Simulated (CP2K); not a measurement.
**PBE/TZV2P-MOLOPT-PBE-GTH (core potential) run of SiCl2 (SMILES Cl[Si]Cl)**

What is the vertical singlet–triplet gap of SiCl2 at PBE/TZV2P-MOLOPT-PBE-GTH (core potential)? 

The calculation is run with CP2K 2026.2.

2 further runs of the same task are left out: 1 that didn't finish, 1 set aside as unsound or not needed.

## (1) The structure to begin with

SiCl2 has 3 atoms, charge 0, and is taken as a singlet. SMILES: `Cl[Si]Cl`. The coordinates come from a PBE0-D4/def2-TZVP relaxation.

Bond lengths: Cl1–Si2 2.077 Å, Si2–Cl3 2.077 Å. Angles: Cl1–Si2–Cl3 101.3°.

## (2) A single-point energy at PBE/TZV2P-MOLOPT-PBE-GTH (core potential)

calc.inp

```
&GLOBAL
  PROJECT_NAME calc
  RUN_TYPE ENERGY
  PRINT_LEVEL MEDIUM
&END

&FORCE_EVAL
  METHOD QUICKSTEP
  &DFT
    BASIS_SET_FILE_NAME BASIS_MOLOPT_UZH
    POTENTIAL_FILE_NAME POTENTIAL_UZH
    CHARGE 0
    MULTIPLICITY 1
    &QS
      METHOD GPW
      EPS_DEFAULT 1.0E-10
    &END
    &MGRID
      CUTOFF 400
      REL_CUTOFF 50
      NGRIDS 4
    &END
    &POISSON
      PERIODIC NONE
      POISSON_SOLVER MULTIPOLE
    &END
    &SCF
      SCF_GUESS ATOMIC
      EPS_SCF 1.0E-06
      MAX_SCF 80
      ADDED_MOS 3
      &DIAGONALIZATION
        ALGORITHM STANDARD
      &END
      &MIXING
        METHOD BROYDEN_MIXING
        ALPHA 0.3
        NBUFFER 8
      &END
    &END
    &XC
      &XC_FUNCTIONAL PBE
      &END
    &END
    &PRINT
      &MOMENTS
        PERIODIC F
        REFERENCE COM
        MAX_MOMENT 1
      &END
      &MO ON
        ENERGIES T
        OCCUPATION_NUMBERS T
        NDIGITS 6
        &EACH
          QS_SCF 0
        &END
        ADD_LAST NUMERIC
      &END
      &HIRSHFELD OFF
      &END
    &END
  &END
  &SUBSYS
    &CELL
      ABC [angstrom] 8.2 10.2 7.8
      PERIODIC NONE
    &END
    &COORD
      Cl     0.293800     1.603800     0.338000
      Si    -0.770100    -0.010400    -0.422000
      Cl     0.476300    -1.593400     0.084000
    &END
    &TOPOLOGY
      &CENTER_COORDINATES
      &END
    &END
    &KIND Cl
      BASIS_SET TZV2P-MOLOPT-PBE-GTH-q7
      POTENTIAL GTH-PBE-q7
    &END
    &KIND Si
      BASIS_SET TZV2P-MOLOPT-PBE-GTH-q4
      POTENTIAL GTH-PBE-q4
    &END
  &END
&END
```

The run is started by

```sh
$ OMP_NUM_THREADS=1 cp2k.psmp -i calc.inp -o calc.out
```

What it wrote:

```text
CP2K| version string:                                       CP2K version 2026.2
[...]
 GLOBAL| Method name                                                        CP2K
[...]
 GLOBAL| Run type                                                         ENERGY
[...]
 DFT| Spin restricted Kohn-Sham (RKS) calculation                            RKS
 DFT| Multiplicity                                                             1
[...]
 DFT| Charge                                                                   0
[...]
 FUNCTIONAL| PBE:
 QS| Method:                                                                 GPW
[...]
 QS| Density cutoff [a.u.]:                                                200.0
[...]
 QS| Relative density cutoff [a.u.]:                                        25.0
[...]
                             - Atoms:                                          3
[...]
                             - Spherical basis functions:                     87
[...]
 Number of electrons:                                                         18
[...]
     1 NoMix/Diag. 0.30E+00    0.6     0.30081776       -33.8864468557 -3.39E+01
[...]
    18 Broy./Diag. 0.30E+00    0.7     0.00000012       -33.9322085255  2.17E-06
  *** SCF run converged in    18 steps ***
[...]
  Overlap energy of the core charge distribution:               0.00000000096180
  Self energy of the core charge distribution:                -77.66175039843522
  Core Hamiltonian energy:                                     17.53627183856943
  Hartree energy:                                              33.14188235169646
  Exchange-correlation energy:                                 -6.94861231829695
  Total energy:                                               -33.93220852550447
[...]
                     Mulliken Population Analysis
 #  Atom  Element  Kind  Atomic population                           Net charge
       1     Cl       1          7.230938                             -0.230938
       2     Si       2          3.538307                              0.461693
       3     Cl       1          7.230755                             -0.230755
 # Total charge                             18.000000                  0.000000
[...]
  Dipole moment [Debye]
    X= -0.6729607E+00 Y= -0.9491385E-02 Z= -0.3739363E+00  Total=      0.7699315
 ENERGY| Total FORCE_EVAL ( QS ) energy [hartree]            -33.932208525504471
[...]
```

Run time: 14 s. Hardware: 1 thread of Arm Neoverse V2, shared host; peak memory 0.93 GiB.

## (3) The triplet

calc.inp

```
&GLOBAL
 PROJECT calc
 RUN_TYPE ENERGY
 PRINT_LEVEL MEDIUM
&END GLOBAL
&FORCE_EVAL
 METHOD Quickstep
 &DFT
  BASIS_SET_FILE_NAME BASIS_MOLOPT_UZH
  POTENTIAL_FILE_NAME POTENTIAL_UZH
  CHARGE 0
  MULTIPLICITY 3
  UNRESTRICTED_KOHN_SHAM T
  # Quickstep
  &QS
   METHOD GPW
   EPS_DEFAULT 1.0E-10
  &END QS
  # plane-wave cutoff in Ry
  &MGRID
   CUTOFF 400
   REL_CUTOFF 50
   NGRIDS 4
  &END MGRID
  &POISSON
   PERIODIC NONE
   POISSON_SOLVER MULTIPOLE
  &END POISSON
  # SCF settings
  &SCF
   SCF_GUESS ATOMIC
   EPS_SCF 1.0E-06
   MAX_SCF 40
   &OT ON
    MINIMIZER DIIS
    PRECONDITIONER FULL_ALL
   &END OT
   &OUTER_SCF
    EPS_SCF 1.0E-06
    MAX_SCF 10
   &END OUTER_SCF
  &END SCF
  # exchange and correlation
  &XC
   &XC_FUNCTIONAL PBE
   &END XC_FUNCTIONAL
  &END XC
  # extra output
  &PRINT
   &MOMENTS
    PERIODIC F
    REFERENCE COM
    MAX_MOMENT 1
   &END MOMENTS
   &MO_CUBES
    NLUMO 5
    NHOMO -1
    WRITE_CUBE F
   &END MO_CUBES
   &HIRSHFELD OFF
   &END HIRSHFELD
  &END PRINT
 &END DFT
 &SUBSYS
  &CELL
   ABC [angstrom] 8.2 10.2 7.8
   PERIODIC NONE
  &END CELL
  &COORD
   Cl     0.293800     1.603800     0.338000
   Si    -0.770100    -0.010400    -0.422000
   Cl     0.476300    -1.593400     0.084000
  &END COORD
  &TOPOLOGY
   &CENTER_COORDINATES
   &END CENTER_COORDINATES
  &END TOPOLOGY
  &KIND Cl
   BASIS_SET TZV2P-MOLOPT-PBE-GTH-q7
   POTENTIAL GTH-PBE-q7
  &END KIND
  &KIND Si
   BASIS_SET TZV2P-MOLOPT-PBE-GTH-q4
   POTENTIAL GTH-PBE-q4
  &END KIND
 &END SUBSYS
&END FORCE_EVAL
```

The run is started by

```sh
$ OMP_NUM_THREADS=1 cp2k.psmp -i calc.inp > calc.out 2>&1
```

What it wrote:

```text
CP2K| version string:                                       CP2K version 2026.2
[...]
 GLOBAL| Method name                                                        CP2K
[...]
 GLOBAL| Run type                                                         ENERGY
[...]
 DFT| Spin unrestricted (spin-polarized) Kohn-Sham calculation               UKS
 DFT| Multiplicity                                                             3
[...]
 DFT| Charge                                                                   0
[...]
 FUNCTIONAL| PBE:
 QS| Method:                                                                 GPW
[...]
 QS| Density cutoff [a.u.]:                                                200.0
[...]
 QS| Relative density cutoff [a.u.]:                                        25.0
[...]
                             - Atoms:                                          3
[...]
                             - Spherical basis functions:                     87
[...]
 Number of electrons:                                                         10
[...]
     1 OT DIIS     0.15E+00    1.0     0.05918219       -32.7014438431 -3.27E+01
[...]
     5 OT DIIS     0.15E+00    1.0     0.00000071       -33.8479515216 -1.65E-09
  *** SCF run converged in     5 steps ***
[...]
  Overlap energy of the core charge distribution:               0.00000000096180
  Self energy of the core charge distribution:                -77.66175039843522
  Core Hamiltonian energy:                                     17.56754654830823
  Hartree energy:                                              33.21638627650282
  Exchange-correlation energy:                                 -6.97013394897265
  Total energy:                                               -33.84795152163501
[...]
                     Mulliken Population Analysis
 #  Atom  Element  Kind  Atomic population (alpha,beta) Net charge  Spin moment
       1     Cl       1         3.697717     3.509750    -0.207467     0.187966
       2     Si       2         2.604473     0.980317     0.415210     1.624157
       3     Cl       1         3.697810     3.509933    -0.207743     0.187877
 # Total charge and spin       10.000000     8.000000    -0.000000     2.000000
[...]
  Dipole moment [Debye]
    X= -0.1141108E+01 Y= -0.1344528E-01 Z= -0.6262409E+00  Total=      1.3017244
[...]
 HOMO - LUMO gap [eV] :    2.176782
 ENERGY| Total FORCE_EVAL ( QS ) energy [hartree]            -33.847951521635011
[...]
```

It took 48 s on 1 thread of Arm Neoverse V2, shared host; peak memory 0.69 GiB.

## (4) What came out

Level: PBE/TZV2P-MOLOPT-PBE-GTH (core potential).

| quantity | value |
| --- | --- |
| singlet: total energy | -33.93221 Eh |
| singlet: dipole moment | 0.77 D |
| singlet: HOMO energy | -6.55 eV |
| singlet: LUMO energy | -3.50 eV |
| singlet: HOMO–LUMO gap | 3.05 eV |
| triplet: total energy | -33.84795 Eh |
| triplet: dipole moment | 1.30 D |
| triplet: HOMO energy (highest over α and β) | -4.22 eV |
| triplet: ⟨S²⟩ | 2.004 |
| vertical energy of the triplet above the singlet | 2.293 eV |

At this shape the triplet lies 2.29 eV (53 kcal/mol) above the singlet.
